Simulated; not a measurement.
Which method gave which barrier?

Saddle point of C2H4ClF, closed shell (C₂H₄ClF (CC(F)Cl) → C₂H₃Cl (C=CCl) + HF; bonds formed: F1–H8; bonds broken: F1–C2, C5–H8), PBE0-D4/def2-TZVP structure:

```
8
angstrom
F -1.3808 -0.9864 0.4772
C -0.2215 0.1284 -0.6200
H -0.2734 -0.6151 -1.4036
Cl -1.1748 1.4947 -0.9118
C 0.7514 0.1071 0.3858
H 1.5809 -0.5757 0.2386
H 0.9473 1.0239 0.9270
H -0.2292 -0.5769 0.9067
```

Computed with an electronic-structure code (basis: def2-TZVPP, with def2-QZVPP for the basis limit); correlated methods freeze the cores. Extrapolation: Hartree–Fock as exp(−7.88 √X), correlation as X^−2.97. Four methods, as single points on the PBE0-D4 structures, gave these electronic barriers from the start structure: 2.425, 2.644, 2.895, 3.596 eV.

Task: The methods were, in alphabetical order, HF, MP2, PBE-D4, r2SCAN-D4. Which gave which? (A judgement: the text doesn't fix the answer.)

Result: By the calculation: PBE-D4 2.425; r2SCAN-D4 2.644; MP2 2.895; HF 3.596 eV. For comparison, CCSD(T) at an estimated basis limit (MP2 extrapolated from triple and quadruple zeta, plus CCSD(T) − MP2 in triple zeta) gives 2.898 eV.

The T1 diagnostic stays at or below 0.020.

For scale, one of the runs: CCSD(T)/def2-TZVPP, 191 basis functions, launched by `dft run in.yaml --threads 2 --pin off --events-out ev --progress --plain --max-ram 4352MiB`. The run took 80 s on 2 CPU threads of an Arm Neoverse V1 (shared host), with 2.2 GiB of host memory at its peak.
